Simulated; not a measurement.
# H6OPSi (charge +1): vertical energies of changing the electron count, by script

What does it cost to change the electron count of H6OPSi (charge +1)? Wanted for H6OPSi (charge +1): vertical energies of changing the electron count. SMILES: O[SiH2][PH3+].

Program: an electronic-structure code, driven from Python. Level of theory: B3LYP/def2-SVPD. These are calculated values, not measurements.

**1. Starting point**

Bond lengths: O1–Si2 1.658 Å, Si2–P3 2.190 Å, O1–H4 0.970 Å, Si2–H5 1.481 Å, Si2–H6 1.481 Å, P3–H7 1.412 Å, P3–H8 1.411 Å, P3–H9 1.412 Å. Angles: O1–Si2–P3 109.8°, O1–Si2–H5 109.2°, O1–Si2–H6 107.4°, P3–Si2–H5 110.8°, P3–Si2–H6 109.8°, H5–Si2–H6 109.7°, Si2–O1–H4 116.1°, Si2–P3–H7 113.0°, Si2–P3–H8 113.2°, Si2–P3–H9 113.1°, H7–P3–H8 105.6°, H7–P3–H9 105.6°, H8–P3–H9 105.7°.

Input file h6opsi.xyz:

```xyz
9

O    -1.71610    0.68150   -0.70680
Si   -0.81620   -0.46990    0.07650
P     1.30790    0.05710   -0.01610
H    -1.98530    1.44660   -0.17490
H    -1.05870   -1.78880   -0.55260
H    -1.26550   -0.50040    1.48780
H     1.58990    1.31230    0.56510
H     1.80660    0.12820   -1.33460
H     2.13740   -0.86670    0.65550
```

**2. The code**

File ip_h6opsi.py:

```python
# -*- coding: utf-8 -*-
"""Vertical ionisation energy and electron affinity of H6OPSi(+)."""

import dft

SETTINGS = {
    "basis": "def2-SVPD",
    "xc": "b3lyp",
}


def single_point(molecule, charge=0, unpaired=0):
    calc = molecule.calculation().basis(gaussian=SETTINGS["basis"]).functional(SETTINGS["xc"])
    if charge:
        calc = calc.charge(charge)
    if unpaired:
        calc = calc.spin("collinear", total=unpaired)
    return calc.run().report["free_energy_ev"]


def main():
    geometry = dft.Crystal.molecule_from_extxyz("h6opsi.xyz")

    # delta-SCF style differences, no relaxation
    parent = single_point(geometry, 1, 0)
    cation = single_point(geometry, 2, 1)
    print(f"E(N)   = {parent:.5f} eV")
    print(f"E(N-1) = {cation:.5f} eV  (1 unpaired)")
    print(f"vertical ionisation energy {cation - parent:.3f} eV")
    anion = single_point(geometry, 0, 1)
    print(f"E(N+1) = {anion:.5f} eV  (1 unpaired)")
    print(f"vertical electron affinity {parent - anion:.3f} eV" + ("" if anion < parent else " (unbound in this basis)"))
    print(f"fundamental gap IP - EA = {cation + anion - 2 * parent:.3f} eV")


if __name__ == "__main__":
    main()
```

**3. The input behind the calls**

The package turns the script's settings into the engine's input (first run):

```yaml
crystal:
  periodic: [false, false, false]
  atoms:
    - { symbol: O, position_ang: [-1.7161, 0.6815, -0.7068] }
    - { symbol: Si, position_ang: [-0.8162, -0.4699, 0.0765] }
    - { symbol: P, position_ang: [1.3079, 0.0571, -0.0161] }
    - { symbol: H, position_ang: [-1.9853, 1.4466, -0.1749] }
    - { symbol: H, position_ang: [-1.0587, -1.7888, -0.5526] }
    - { symbol: H, position_ang: [-1.2655, -0.5004, 1.4878] }
    - { symbol: H, position_ang: [1.5899, 1.3123, 0.5651] }
    - { symbol: H, position_ang: [1.8066, 0.1282, -1.3346] }
    - { symbol: H, position_ang: [2.1374, -0.8667, 0.6555] }
basis:
  gaussian:
    orbitals: def2-SVPD
hamiltonian:
  xc: b3lyp
total_charge: 1.0
```

**4. Launch**

Started as:

```
$ python ip_h6opsi.py
```

Standard output:

```text
E(N)   = -19299.03175 eV
E(N-1) = -19282.54742 eV  (1 unpaired)
vertical ionisation energy 16.484 eV
E(N+1) = -19303.39480 eV  (1 unpaired)
vertical electron affinity 4.363 eV
fundamental gap IP - EA = 12.121 eV
```

Run time: 38 s. Hardware: 1 thread of Arm Neoverse V2, shared host; peak memory 0.37 GiB.

**5. Inputs of later runs**

The engine's inputs for the other runs:

Run 2, against run 1:

```diff
@@ -18 +18,4 @@
-total_charge: 1.0
+magnetization:
+  spin_polarized: true
+  initial_magnetization: 1.0
+total_charge: 2.0
```

Run 3, against run 1:

```diff
@@ -18 +18,3 @@
-total_charge: 1.0
+magnetization:
+  spin_polarized: true
+  initial_magnetization: 1.0
```

**6. The runs side by side**

One row for each of the 3 runs:

| run | system | unpaired or total moment | energy (eV) | <S²> | SCF cycles | CPU time (s) |
| --- | --- | --- | --- | --- | --- | --- |
| 1 | H6OPSi, charge +1 | not set | -19299.0318 | 0.00 | 16 | 3.9 |
| 2 | H6OPSi, charge +2 | 1 | -19282.5474 | 0.76 | 37 | 16 |
| 3 | H6OPSi | 1 | -19303.3948 | 0.75 | 56 | 18 |

Totals carry meaning only in balanced differences at one level of theory.

**7. Outcome**

| quantity | value |
| --- | --- |
| vertical ionisation energy | 16.484 eV |
| vertical electron affinity | 4.363 eV |
| runs compared | 3 |

What this shows: At this unrelaxed geometry removing an electron costs 16.48 eV and adding one releases 4.36 eV. The geometry is a force-field or estimated start, not a minimum of this method, and the basis set is short of its limit. All parts are taken at fixed geometry, without zero-point energy. At an unrelaxed start these energies can be a whole eV from those at the minimum, and a small affinity can change sign. b3lyp holds the VWN-RPA fit, as in Gaussian; the form of ORCA and Turbomole is b3lyp5.
